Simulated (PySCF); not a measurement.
# C5H7F: NMR shifts at several levels of theory

Aim: compute the NMR shifts of C5H7F (`F[C@H]1C=CCC1`) at several levels, and see how far they spread and what each costs.

The runs use PySCF 2.14.0, with density-fitted response routines of our own; the level of theory stands in each step. All values are computed, except where a source is named. Atoms count from 0, in the outputs and in this text.

## Step 1: The molecule as given

13 atoms, charge 0, multiplicity 1; geometry from: GFN2-xTB. The atoms were then displaced at random by about 0.01 Å, so the start is not that level's minimum.

Bonds of the start (Å): F0–C1 1.41, C1–C2 1.50, C2–C3 1.28, C3–C4 1.53, C4–C5 1.53, C5–C1 1.54, C1–H6 1.10, C2–H7 1.11, C3–H8 1.07, C4–H9 1.08, C4–H10 1.11, C5–H11 1.09, C5–H12 1.10.

## Step 2: Relaxing the molecule at PBE0-D3(BJ)/def2-SVP

What the job is given:

```
{"job": {"xc": "PBE0", "basis": "def2-SVP", "d3": "d3bj", "grid": 1, "shake": 0.01, "kind": "geom"}, "charge": 0, "multiplicity": 1}
F      1.416570    -1.839640    -0.570490
C      0.758870    -0.916610     0.264100
C      1.242330     0.483970     0.037450
C      0.299840     1.334180    -0.155450
C     -1.076770     0.659890    -0.107040
C     -0.741970    -0.828970    -0.046660
H      0.991740    -1.272750     1.281910
H      2.329820     0.712780     0.052140
H      0.358610     2.396630    -0.297570
H     -1.692640     0.924300    -0.948500
H     -1.621740     0.981440     0.808380
H     -1.328340    -1.367030     0.699090
H     -0.930490    -1.285070    -1.027680
```

On the command line:

```bash
OMP_NUM_THREADS=1 python probes_run.py task.json out
```

This one command runs all jobs of the session in turn.

The log of the run:

```text
step   0  E = -294.02028098  max force = 0.072937
step   1  E = -294.02471248  max force = 0.019616
step   2  E = -294.02615342  max force = 0.008399
step   3  E = -294.02642007  max force = 0.008162
step   4  E = -294.02669977  max force = 0.000551
step   5  E = -294.02670678  max force = 0.000234
optimisation converged
```

It took 28 s on 1 thread of Arm Neoverse V2, shared host; peak memory 0.51 GiB.

Relaxation path:

```csv
step,energy from step 0 (eV),largest force component (eV/Å)
0,0.0000,3.7506
1,-0.1206,1.0087
2,-0.1598,0.4319
3,-0.1671,0.4197
4,-0.1747,0.0283
5,-0.1749,0.0120
```

Close pairs (by a distance rule), those that changed most:

```csv
bond,before (Å),after (Å),change (Å)
C2–C3,1.284,1.336,+0.052
C3–C4,1.534,1.503,-0.031
C4–H9,1.076,1.102,+0.027
F0–C1,1.408,1.381,-0.027
C3–H8,1.074,1.093,+0.020
C2–H7,1.111,1.092,-0.019
C4–C5,1.527,1.537,+0.010
C5–H11,1.091,1.099,+0.008
```

The end geometry stands in the next job.

```csv
at the end point,value
point group (found at 0.08 Å tolerance),C1
"rotational constants (GHz, main isotopes)","6.981, 3.258, 2.417"
dipole moment (D),2.01
```

## Step 3: Shielding tensors: HF/pcSseg-1

What the job is given:

```
{"job": {"kind": "nmr", "xc": "HF", "basis": "pcSseg-1", "pop": false}, "charge": 0, "multiplicity": 1}
F      0.924373    -2.183676    -0.315221
C      0.681361    -0.969529     0.296185
C      1.251332     0.183299    -0.475675
C      0.366420     1.177495    -0.587267
C     -0.943661     0.844805     0.069014
C     -0.817495    -0.661014     0.349526
H      1.137885    -1.034809     1.302605
H      2.281685     0.190648    -0.837801
H      0.564220     2.140956    -1.064435
H     -1.812484     1.097180    -0.560757
H     -1.064816     1.425492     1.001460
H     -1.294740    -0.979701     1.286535
H     -1.273566    -1.236499    -0.471118
```

Level: GIAO HF/pcSseg-1 NMR shielding, non-relativistic, gas phase.

The log of the run:

```text
final grid: 105248 points
cycle   1  E = -292.6854502284  dE =  1.360e+00  |g| = 5.978e-01  |ddm| = 3.031e+00
cycle   2  E = -292.7649225582  dE = -7.947e-02  |g| = 3.295e-01  |ddm| = 6.215e-01
cycle   3  E = -292.7829317587  dE = -1.801e-02  |g| = 7.121e-02  |ddm| = 2.384e-01
cycle   4  E = -292.7844873889  dE = -1.556e-03  |g| = 1.223e-02  |ddm| = 9.557e-02
cycle   5  E = -292.7845383462  dE = -5.096e-05  |g| = 3.515e-03  |ddm| = 1.956e-02
cycle   6  E = -292.7845430951  dE = -4.749e-06  |g| = 1.037e-03  |ddm| = 5.813e-03
cycle   7  E = -292.7845436790  dE = -5.839e-07  |g| = 3.794e-04  |ddm| = 2.299e-03
cycle   8  E = -292.7845437378  dE = -5.885e-08  |g| = 1.242e-04  |ddm| = 7.122e-04
cycle   9  E = -292.7845437484  dE = -1.055e-08  |g| = 3.998e-05  |ddm| = 2.686e-04
cycle  10  E = -292.7845437495  dE = -1.067e-09  |g| = 1.316e-05  |ddm| = 9.357e-05
cycle  11  E = -292.7845437496  dE = -1.280e-10  |g| = 5.523e-06  |ddm| = 3.007e-05
converged SCF energy = -292.7845437496

GIAO shielding tensors (ppm)
atom      isotropic    diamagn.    paramagn.     s11        s22        s33       span
  0 F      405.069     473.274     -68.205    385.345    404.646    425.216     39.871
  1 C      103.231     240.492    -137.261     66.337     97.055    146.302     79.964
  2 C       50.339     256.385    -206.046    -76.419     80.494    146.940    223.359
  3 C       46.531     256.287    -209.756    -85.601     67.778    157.415    243.015
  4 C      162.953     244.293     -81.340    145.924    163.112    179.824     33.901
  5 C      160.464     244.606     -84.142    135.606    165.935    179.852     44.247
  6 H       26.533      29.112      -2.579     23.323     26.512     29.763      6.439
  7 H       25.492      30.197      -4.705     23.501     24.898     28.079      4.578
  8 H       25.494      30.246      -4.752     23.626     24.964     27.891      4.265
  9 H       29.472      29.454       0.018     24.965     26.993     36.458     11.493
 10 H       29.683      29.432       0.251     25.448     27.125     36.475     11.026
 11 H       29.492      29.369       0.123     25.037     27.731     35.708     10.671
 12 H       29.845      29.522       0.323     25.266     28.724     35.544     10.278
```

It took 4.4 s on 1 thread of Arm Neoverse V2, shared host; peak memory 0.7 GiB.

The references, computed at this level on geometries of the same kind, shield at (ppm): 1H TMS 31.69, 13C TMS 190.8, 19F CFCl3 246.4. Their shielding less the atom's gives the shift. The references are single molecules in the gas phase, so shifts against H2O, NH3, PH3, H3PO4 or CFCl3 are not on the usual liquid scales and can be off by tens of ppm.

```csv
atoms,environment,σ (ppm),δ (ppm)
C3,alkene CH,46.5,144.3
C2,alkene CH,50.3,140.5
C1,allylic sp3 CH bonded to F,103.2,87.6
C5,sp3 CH2 in a ring,160.5,30.4
C4,allylic sp3 CH2,163.0,27.9
H7,hydrogen on an alkene CH,25.49,6.19
H8,hydrogen on an alkene CH,25.49,6.19
H6,hydrogen on an allylic sp3 CH bonded to F,26.53,5.15
H9,hydrogen on an allylic sp3 CH2,29.47,2.21
H11,hydrogen on an sp3 CH2 in a ring,29.49,2.19
H10,hydrogen on an allylic sp3 CH2,29.68,2.00
H12,hydrogen on an sp3 CH2 in a ring,29.84,1.84
F0,fluorine on an sp3 carbon,405.1,-158.7
```

Ring of atoms C1, C2, C3, C4, C5: NICS(0) -3.4, NICS(1) -4.1, NICS(1)zz -3.9 ppm (means of both faces).

## Step 4: Shielding tensors: LDA/pcSseg-1

Same as in step 3 but for these lines:

```diff
@@ -1,2 +1,2 @@
-{"job": {"kind": "nmr", "xc": "HF", "basis": "pcSseg-1", "pop": false}, "charge": 0, "multiplicity": 1}
+{"job": {"kind": "nmr", "xc": "LDA", "basis": "pcSseg-1", "pop": false}, "charge": 0, "multiplicity": 1}
 F      0.924373    -2.183676    -0.315221
```

Method: GIAO LDA/pcSseg-1 NMR shielding, non-relativistic, gas phase.

The log of the run:

```text
coarse grid: 10856 points
cycle   1  E = -291.9463359205  dE =  5.527e-01  |g| = 6.128e-01  |ddm| = 3.199e+00
cycle   2  E = -291.8309277482  dE =  1.154e-01  |g| = 9.800e-01  |ddm| = 1.404e+00
cycle   3  E = -292.0305935411  dE = -1.997e-01  |g| = 7.478e-02  |ddm| = 8.920e-01
cycle   4  E = -292.0312299536  dE = -6.364e-04  |g| = 4.564e-02  |ddm| = 8.459e-02
cycle   5  E = -292.0316327037  dE = -4.028e-04  |g| = 9.806e-03  |ddm| = 4.469e-02
cycle   6  E = -292.0316396785  dE = -6.975e-06  |g| = 8.060e-03  |ddm| = 1.379e-02
cycle   7  E = -292.0316565917  dE = -1.691e-05  |g| = 1.093e-03  |ddm| = 7.195e-03
cycle   8  E = -292.0316568313  dE = -2.396e-07  |g| = 3.454e-04  |ddm| = 1.233e-03
final grid: 105248 points
cycle   9  E = -292.0898551188  dE = -4.635e-05  |g| = 4.802e-03  |ddm| = 2.362e-02
cycle  10  E = -292.0898426881  dE =  1.243e-05  |g| = 9.595e-03  |ddm| = 1.134e-02
cycle  11  E = -292.0898598768  dE = -1.719e-05  |g| = 6.562e-04  |ddm| = 7.592e-03
cycle  12  E = -292.0898599558  dE = -7.896e-08  |g| = 2.785e-04  |ddm| = 8.505e-04
cycle  13  E = -292.0898599698  dE = -1.400e-08  |g| = 5.713e-05  |ddm| = 2.326e-04
cycle  14  E = -292.0898599702  dE = -4.021e-10  |g| = 4.143e-05  |ddm| = 8.241e-05
cycle  15  E = -292.0898599706  dE = -4.550e-10  |g| = 4.051e-06  |ddm| = 3.670e-05
converged SCF energy = -292.0898599706

GIAO shielding tensors (ppm)
atom      isotropic    diamagn.    paramagn.     s11        s22        s33       span
  0 F      355.202     470.924    -115.722    322.086    353.365    390.155     68.069
  1 C       72.904     243.175    -170.270     28.271     67.255    123.187     94.917
  2 C       34.428     255.072    -220.644    -68.981     45.395    126.869    195.850
  3 C       32.875     254.879    -222.004    -75.574     33.908    140.292    215.866
  4 C      144.282     248.226    -103.944    122.708    142.050    168.089     45.381
  5 C      145.440     248.277    -102.837    113.850    153.143    169.327     55.477
  6 H       24.722      28.398      -3.675     21.950     25.363     26.855      4.905
  7 H       24.664      29.845      -5.181     23.106     24.723     26.163      3.057
  8 H       24.727      29.680      -4.953     23.317     24.800     26.064      2.747
  9 H       28.249      28.599      -0.350     24.050     26.412     34.285     10.235
 10 H       28.400      28.708      -0.308     24.392     26.427     34.381      9.989
 11 H       28.495      28.857      -0.363     24.635     27.155     33.694      9.060
 12 H       29.001      29.310      -0.309     24.803     28.255     33.943      9.140
```

Run time: 12 s. Hardware: 1 thread of Arm Neoverse V2, shared host; peak memory 0.7 GiB.

This run: δ C3 147.8, C2 146.3, C1 107.8, C4 36.4, H7 6.16, H6 6.11 ppm.

## Step 5: Shielding tensors: PBE/pcSseg-1

Same as in step 4 but for these lines:

```diff
@@ -1,2 +1,2 @@
-{"job": {"kind": "nmr", "xc": "LDA", "basis": "pcSseg-1", "pop": false}, "charge": 0, "multiplicity": 1}
+{"job": {"kind": "nmr", "xc": "PBE", "basis": "pcSseg-1", "pop": false}, "charge": 0, "multiplicity": 1}
 F      0.924373    -2.183676    -0.315221
```

Method: GIAO PBE/pcSseg-1 NMR shielding, non-relativistic, gas phase.

The log of the run:

```text
coarse grid: 10856 points
cycle   1  E = -294.0365113046  dE =  5.626e-01  |g| = 6.071e-01  |ddm| = 3.186e+00
cycle   2  E = -293.9318941140  dE =  1.046e-01  |g| = 9.619e-01  |ddm| = 1.404e+00
cycle   3  E = -294.1162637032  dE = -1.844e-01  |g| = 8.282e-02  |ddm| = 8.936e-01
cycle   4  E = -294.1171391614  dE = -8.755e-04  |g| = 4.695e-02  |ddm| = 9.437e-02
cycle   5  E = -294.1175779111  dE = -4.387e-04  |g| = 9.130e-03  |ddm| = 4.518e-02
cycle   6  E = -294.1175811792  dE = -3.268e-06  |g| = 8.213e-03  |ddm| = 1.367e-02
cycle   7  E = -294.1175989267  dE = -1.775e-05  |g| = 1.038e-03  |ddm| = 7.257e-03
cycle   8  E = -294.1175991487  dE = -2.220e-07  |g| = 3.209e-04  |ddm| = 1.200e-03
final grid: 105248 points
cycle   9  E = -294.1768561767  dE = -3.169e-05  |g| = 1.355e-02  |ddm| = 3.721e-02
cycle  10  E = -294.1767630905  dE =  9.309e-05  |g| = 2.531e-02  |ddm| = 3.147e-02
cycle  11  E = -294.1768987672  dE = -1.357e-04  |g| = 2.457e-03  |ddm| = 2.096e-02
cycle  12  E = -294.1768998356  dE = -1.068e-06  |g| = 4.666e-04  |ddm| = 2.539e-03
cycle  13  E = -294.1768998709  dE = -3.533e-08  |g| = 1.192e-04  |ddm| = 4.479e-04
cycle  14  E = -294.1768998736  dE = -2.714e-09  |g| = 6.197e-05  |ddm| = 1.393e-04
cycle  15  E = -294.1768998746  dE = -9.916e-10  |g| = 1.248e-05  |ddm| = 5.754e-05
converged SCF energy = -294.1768998746

GIAO shielding tensors (ppm)
atom      isotropic    diamagn.    paramagn.     s11        s22        s33       span
  0 F      352.150     471.068    -118.919    316.663    353.231    386.555     69.892
  1 C       76.354     242.920    -166.566     33.970     70.985    124.108     90.139
  2 C       39.965     254.130    -214.165    -61.387     52.953    128.327    189.714
  3 C       38.624     253.999    -215.375    -67.074     42.592    140.354    207.428
  4 C      143.969     247.453    -103.484    123.779    142.124    166.005     42.225
  5 C      144.756     247.500    -102.743    115.746    151.435    167.088     51.342
  6 H       25.275      28.864      -3.589     22.495     25.923     27.407      4.912
  7 H       25.109      30.526      -5.417     23.532     25.162     26.632      3.101
  8 H       25.169      30.340      -5.171     23.806     25.142     26.558      2.752
  9 H       28.669      28.946      -0.277     24.627     26.855     34.525      9.898
 10 H       28.827      29.077      -0.250     24.984     26.874     34.623      9.639
 11 H       28.914      29.227      -0.313     25.233     27.603     33.906      8.672
 12 H       29.428      29.681      -0.253     25.375     28.726     34.184      8.809
```

It took 15 s on 1 thread of Arm Neoverse V2, shared host; peak memory 0.57 GiB.

Key values: δ C3 141.4, C2 140.1, C1 103.7, C4 36.1, H7 6.09, H8 6.03 ppm.

## Step 6: Shielding tensors: BLYP/pcSseg-1

Same as in step 5 but for these lines:

```diff
@@ -1,2 +1,2 @@
-{"job": {"kind": "nmr", "xc": "PBE", "basis": "pcSseg-1", "pop": false}, "charge": 0, "multiplicity": 1}
+{"job": {"kind": "nmr", "xc": "BLYP", "basis": "pcSseg-1", "pop": false}, "charge": 0, "multiplicity": 1}
 F      0.924373    -2.183676    -0.315221
```

Level: GIAO BLYP/pcSseg-1 NMR shielding, non-relativistic, gas phase.

The log of the run:

```text
coarse grid: 10856 points
cycle   1  E = -294.2681103845  dE =  5.576e-01  |g| = 6.500e-01  |ddm| = 3.212e+00
cycle   2  E = -294.1411255854  dE =  1.270e-01  |g| = 1.051e+00  |ddm| = 1.536e+00
cycle   3  E = -294.3568462242  dE = -2.157e-01  |g| = 9.567e-02  |ddm| = 1.003e+00
cycle   4  E = -294.3579942755  dE = -1.148e-03  |g| = 5.287e-02  |ddm| = 1.075e-01
cycle   5  E = -294.3585607536  dE = -5.665e-04  |g| = 1.046e-02  |ddm| = 5.163e-02
cycle   6  E = -294.3585644987  dE = -3.745e-06  |g| = 9.524e-03  |ddm| = 1.572e-02
cycle   7  E = -294.3585883421  dE = -2.384e-05  |g| = 1.144e-03  |ddm| = 8.360e-03
cycle   8  E = -294.3585886120  dE = -2.698e-07  |g| = 3.712e-04  |ddm| = 1.314e-03
final grid: 105248 points
cycle   9  E = -294.4246969641  dE = -3.818e-05  |g| = 1.039e-02  |ddm| = 2.981e-02
cycle  10  E = -294.4246405081  dE =  5.646e-05  |g| = 2.009e-02  |ddm| = 2.361e-02
cycle  11  E = -294.4247198434  dE = -7.934e-05  |g| = 1.591e-03  |ddm| = 1.621e-02
cycle  12  E = -294.4247203229  dE = -4.795e-07  |g| = 3.360e-04  |ddm| = 1.733e-03
cycle  13  E = -294.4247203424  dE = -1.952e-08  |g| = 9.557e-05  |ddm| = 3.337e-04
cycle  14  E = -294.4247203439  dE = -1.511e-09  |g| = 5.775e-05  |ddm| = 1.178e-04
cycle  15  E = -294.4247203448  dE = -8.682e-10  |g| = 1.088e-05  |ddm| = 5.335e-05
converged SCF energy = -294.4247203448

GIAO shielding tensors (ppm)
atom      isotropic    diamagn.    paramagn.     s11        s22        s33       span
  0 F      350.103     471.759    -121.656    312.527    352.518    385.265     72.737
  1 C       70.468     242.912    -172.445     28.071     65.009    118.324     90.253
  2 C       34.862     253.908    -219.046    -68.135     49.354    123.366    191.501
  3 C       33.427     253.719    -220.292    -73.925     38.707    135.498    209.423
  4 C      138.713     247.271    -108.559    118.654    136.687    160.797     42.143
  5 C      138.916     247.185    -108.269    109.846    145.324    161.577     51.731
  6 H       25.476      29.076      -3.600     22.745     26.217     27.467      4.721
  7 H       25.366      30.762      -5.396     23.753     25.466     26.879      3.125
  8 H       25.412      30.557      -5.146     24.087     25.365     26.783      2.695
  9 H       28.862      29.084      -0.223     24.992     27.150     34.443      9.452
 10 H       29.011      29.322      -0.311     25.319     27.168     34.547      9.228
 11 H       29.087      29.378      -0.291     25.610     27.882     33.769      8.159
 12 H       29.611      29.983      -0.372     25.716     29.020     34.099      8.383
```

Run time: 15 s. Hardware: 1 thread of Arm Neoverse V2, shared host; peak memory 0.7 GiB.

In short: δ C3 141.9, C2 140.5, C1 104.8, C4 36.6, H7 5.99, H8 5.95 ppm.

## Step 7: Shielding tensors: BP86/pcSseg-1

Same as in step 6 but for these lines:

```diff
@@ -1,2 +1,2 @@
-{"job": {"kind": "nmr", "xc": "BLYP", "basis": "pcSseg-1", "pop": false}, "charge": 0, "multiplicity": 1}
+{"job": {"kind": "nmr", "xc": "BP86", "basis": "pcSseg-1", "pop": false}, "charge": 0, "multiplicity": 1}
 F      0.924373    -2.183676    -0.315221
```

With the program's defaults for keys left out, this is: GIAO BP86/pcSseg-1 NMR shielding, non-relativistic, gas phase.

The log of the run:

```text
coarse grid: 10856 points
cycle   1  E = -294.3928930035  dE =  5.626e-01  |g| = 6.057e-01  |ddm| = 3.190e+00
cycle   2  E = -294.2919793529  dE =  1.009e-01  |g| = 9.612e-01  |ddm| = 1.344e+00
cycle   3  E = -294.4704122308  dE = -1.784e-01  |g| = 8.875e-02  |ddm| = 8.560e-01
cycle   4  E = -294.4714548815  dE = -1.043e-03  |g| = 4.761e-02  |ddm| = 9.776e-02
cycle   5  E = -294.4719133118  dE = -4.584e-04  |g| = 8.603e-03  |ddm| = 4.565e-02
cycle   6  E = -294.4719134267  dE = -1.149e-07  |g| = 8.061e-03  |ddm| = 1.318e-02
cycle   7  E = -294.4719299303  dE = -1.650e-05  |g| = 1.016e-03  |ddm| = 7.130e-03
cycle   8  E = -294.4719301454  dE = -2.151e-07  |g| = 3.150e-04  |ddm| = 1.163e-03
final grid: 105248 points
cycle   9  E = -294.5305614515  dE = -5.453e-05  |g| = 4.299e-03  |ddm| = 3.256e-02
cycle  10  E = -294.5305532123  dE =  8.239e-06  |g| = 7.364e-03  |ddm| = 1.010e-02
cycle  11  E = -294.5305661055  dE = -1.289e-05  |g| = 9.163e-04  |ddm| = 6.231e-03
cycle  12  E = -294.5305662203  dE = -1.148e-07  |g| = 3.380e-04  |ddm| = 1.032e-03
cycle  13  E = -294.5305662371  dE = -1.675e-08  |g| = 3.217e-05  |ddm| = 2.563e-04
cycle  14  E = -294.5305662372  dE = -1.127e-10  |g| = 2.238e-05  |ddm| = 4.726e-05
converged SCF energy = -294.5305662372

GIAO shielding tensors (ppm)
atom      isotropic    diamagn.    paramagn.     s11        s22        s33       span
  0 F      354.239     471.236    -116.996    320.219    354.503    387.996     67.777
  1 C       75.955     243.069    -167.114     33.329     70.623    123.912     90.583
  2 C       39.723     254.773    -215.050    -61.648     52.786    128.030    189.679
  3 C       38.417     254.630    -216.213    -67.198     42.478    139.972    207.170
  4 C      143.661     247.797    -104.137    123.491    141.912    165.580     42.089
  5 C      144.362     247.895    -103.533    115.306    151.049    166.730     51.424
  6 H       25.350      28.909      -3.560     22.572     26.034     27.443      4.870
  7 H       25.180      30.526      -5.346     23.632     25.219     26.689      3.057
  8 H       25.246      30.354      -5.108     23.904     25.229     26.606      2.702
  9 H       28.749      29.029      -0.280     24.723     26.929     34.595      9.872
 10 H       28.908      29.178      -0.271     25.089     26.948     34.686      9.598
 11 H       28.987      29.284      -0.297     25.299     27.687     33.975      8.676
 12 H       29.474      29.767      -0.292     25.439     28.781     34.203      8.764
```

Wall time 14 s (1 thread of Arm Neoverse V2, shared host); peak memory 0.7 GiB.

Key values: δ C3 141.3, C2 140.0, C1 103.8, C4 36.1, H7 6.09, H8 6.02 ppm.

## Step 8: Shielding tensors: OPBE/pcSseg-1

Same as in step 7 but for these lines:

```diff
@@ -1,2 +1,2 @@
-{"job": {"kind": "nmr", "xc": "BP86", "basis": "pcSseg-1", "pop": false}, "charge": 0, "multiplicity": 1}
+{"job": {"kind": "nmr", "xc": "OPBE", "basis": "pcSseg-1", "pop": false}, "charge": 0, "multiplicity": 1}
 F      0.924373    -2.183676    -0.315221
```

With the program's defaults for keys left out, this is: GIAO OPBE/pcSseg-1 NMR shielding, non-relativistic, gas phase.

The log of the run:

```text
coarse grid: 10856 points
cycle   1  E = -294.2971270638  dE =  5.570e-01  |g| = 5.889e-01  |ddm| = 3.163e+00
cycle   2  E = -294.2107238494  dE =  8.640e-02  |g| = 9.136e-01  |ddm| = 1.367e+00
cycle   3  E = -294.3699423604  dE = -1.592e-01  |g| = 8.120e-02  |ddm| = 8.568e-01
cycle   4  E = -294.3709076610  dE = -9.653e-04  |g| = 4.436e-02  |ddm| = 9.960e-02
cycle   5  E = -294.3713090788  dE = -4.014e-04  |g| = 7.964e-03  |ddm| = 4.191e-02
cycle   6  E = -294.3713117599  dE = -2.681e-06  |g| = 6.931e-03  |ddm| = 1.180e-02
cycle   7  E = -294.3713245728  dE = -1.281e-05  |g| = 1.087e-03  |ddm| = 6.329e-03
cycle   8  E = -294.3713248318  dE = -2.590e-07  |g| = 3.473e-04  |ddm| = 1.316e-03
final grid: 105248 points
cycle   9  E = -294.3993033615  dE = -1.508e-04  |g| = 1.463e-02  |ddm| = 6.140e-02
cycle  10  E = -294.3992614254  dE =  4.194e-05  |g| = 2.127e-02  |ddm| = 3.070e-02
cycle  11  E = -294.3993400915  dE = -7.867e-05  |g| = 1.761e-03  |ddm| = 1.924e-02
cycle  12  E = -294.3993406243  dE = -5.328e-07  |g| = 6.542e-04  |ddm| = 1.886e-03
cycle  13  E = -294.3993407171  dE = -9.274e-08  |g| = 1.496e-04  |ddm| = 6.331e-04
cycle  14  E = -294.3993407202  dE = -3.142e-09  |g| = 9.509e-05  |ddm| = 2.075e-04
cycle  15  E = -294.3993407226  dE = -2.425e-09  |g| = 1.741e-05  |ddm| = 9.325e-05
cycle  16  E = -294.3993407227  dE = -6.639e-11  |g| = 5.826e-06  |ddm| = 1.917e-05
converged SCF energy = -294.3993407227

GIAO shielding tensors (ppm)
atom      isotropic    diamagn.    paramagn.     s11        s22        s33       span
  0 F      356.419     470.691    -114.272    323.778    356.327    389.153     65.374
  1 C       86.426     242.778    -156.351     46.082     81.337    131.860     85.778
  2 C       50.935     253.481    -202.546    -46.249     63.695    135.358    181.607
  3 C       49.736     253.573    -203.837    -51.164     54.198    146.173    197.337
  4 C      149.975     246.999     -97.024    130.855    148.434    170.635     39.781
  5 C      151.423     247.268     -95.845    124.529    157.583    172.158     47.629
  6 H       25.400      28.826      -3.426     22.542     25.917     27.741      5.199
  7 H       25.086      30.648      -5.562     23.542     25.065     26.651      3.109
  8 H       25.166      30.496      -5.330     23.778     25.090     26.630      2.852
  9 H       28.693      28.937      -0.244     24.574     26.757     34.747     10.173
 10 H       28.862      28.945      -0.083     24.964     26.788     34.833      9.869
 11 H       28.972      29.236      -0.264     25.154     27.551     34.211      9.056
 12 H       29.413      29.451      -0.038     25.270     28.596     34.374      9.104
```

Run time: 16 s. Hardware: 1 thread of Arm Neoverse V2, shared host; peak memory 0.7 GiB.

In short: δ C3 135.4, C2 134.2, C1 98.7, C4 35.2, H7 6.14, H8 6.06 ppm.

[end of part 1 of 2]
